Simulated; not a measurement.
```yaml
crystal:
  periodic: [true, true, true]
  atoms:
    - {symbol: C, position_ang: [-0.462949, -0.459714, 1.322032]}
    - {symbol: C, position_ang: [1.319578, -0.466251, -0.463242]}
    - {symbol: C, position_ang: [-0.461327, 1.320527, -0.465456]}
    - {symbol: C, position_ang: [-1.319620, 0.466206, 0.463156]}
    - {symbol: C, position_ang: [0.462907, 0.459749, -1.322038]}
    - {symbol: C, position_ang: [0.461381, -1.320491, 0.465545]}
    - {symbol: H, position_ang: [-1.101804, -1.095694, 1.956583]}
    - {symbol: H, position_ang: [0.148328, 0.150559, 2.012327]}
    - {symbol: H, position_ang: [1.950900, -1.106858, -1.100668]}
    - {symbol: H, position_ang: [2.012888, 0.143801, 0.144835]}
    - {symbol: H, position_ang: [-1.098978, 1.953281, -1.104427]}
    - {symbol: H, position_ang: [0.150256, 2.012460, 0.142662]}
    - {symbol: H, position_ang: [-2.012750, -0.143910, -0.145069]}
    - {symbol: H, position_ang: [-1.951121, 1.106726, 1.100493]}
    - {symbol: H, position_ang: [-0.148462, -0.150447, -2.012321]}
    - {symbol: H, position_ang: [1.101767, 1.095716, -1.956596]}
    - {symbol: H, position_ang: [-0.150124, -2.012617, -0.142424]}
    - {symbol: H, position_ang: [1.099130, -1.953042, 1.104617]}
basis:
  gaussian: {orbitals: def2-SVPD}
total_charge: 1
magnetization: {spin_polarized: true, initial_magnetization: 1}
hamiltonian: {xc: {name: PBE}, dispersion: d4}
scf: {lower_state_search: full}
```

```sh
$ dft run in.yaml --threads 4 --pin off --events-out ev --progress --plain --max-ram 4787MiB
```

Predict how the program answers.

The input was rejected before any iteration. The species is marked periodic without a cell.
```
Error: YAML parse error: error: line 2 column 3: crystal: missing field `lattice` (a structure is typed as `lattice` and `atoms`, a molecule's as `atoms` in Å alone, or read from a run's directory, `checkpoint`)
 --> <input>:2:3
1 | crystal:
2 |   periodic: [true, true, true]
3 |   atoms:
4 |     - {symbol: C, position_ang: [-0.462949, -0.459714, 1.322032]}
```

The run behind this (18 atoms in its input) lasted 0.05 s of wall time on 4 threads of Arm Neoverse V1. The host was shared, so the time is rough. The program was a development build.
